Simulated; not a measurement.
Input:

Input:
```yaml
crystal:
  periodic: [false, false, false]
  atoms:
    - {symbol: O, position_ang: [-0.00000000, -0.00000000, -0.67368277]}
    - {symbol: O, position_ang: [0.00000000, 0.00000000, 0.67368277]}
basis:
  gaussian:
    orbitals: def2-TZVPD
hamiltonian:
  xc: {name: r2SCANh}
total_charge: -1
magnetization: {spin_polarized: true, initial_magnetization: 1}
output: {forces: true}
```

What final total energy does it print?

-150.31863 Eh (r2SCANh/def2-TZVPD). The basis has 80 functions.
